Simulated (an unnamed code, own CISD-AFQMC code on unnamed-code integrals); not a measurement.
C3H6O, SMILES `CC(C)=O` (charge 0, multiplicity 1).

Cartesian coordinates (Å):
```xyz
10

C      1.2453    -0.2483    -0.2539
C      0.0205     0.6304    -0.1253
C     -1.2550    -0.0541     0.3144
O      0.0588     1.8152    -0.3615
H      2.0861     0.3345    -0.6223
H      1.4966    -0.6814     0.7179
H      1.0460    -1.0830    -0.9305
H     -2.0525     0.6769     0.4244
H     -1.0995    -0.5805     1.2593
H     -1.5463    -0.8066    -0.4231
```
Charge 0, spin multiplicity 1.

Frozen-core correlation energies in cc-pVDZ at a geometry from B3LYP-D3(BJ)/def2-TZVP, on an HF energy of -191.97749 Ha (<S^2> = 0.00). Wave-function levels are from the unnamed code, the walk from an own CISD-AFQMC code on the unnamed code integrals (time step 0.005/Ha, trial state from CCSD amplitudes, largest double 0.08).

```
level    correlation energy (mHa)
-------  ------------------------
MP2                        -598.8
CCSD                       -639.5
CCSD(T)                    -659.2
```

**Question.** What correlation energy does phaseless AFQMC give, and where does it lie among these levels?

**Answer.** -661.8 ± 0.4 mHa (one standard error). AFQMC minus each level: MP2 -63.0 mHa, CCSD -22.3 mHa, CCSD(T) -2.6 mHa.
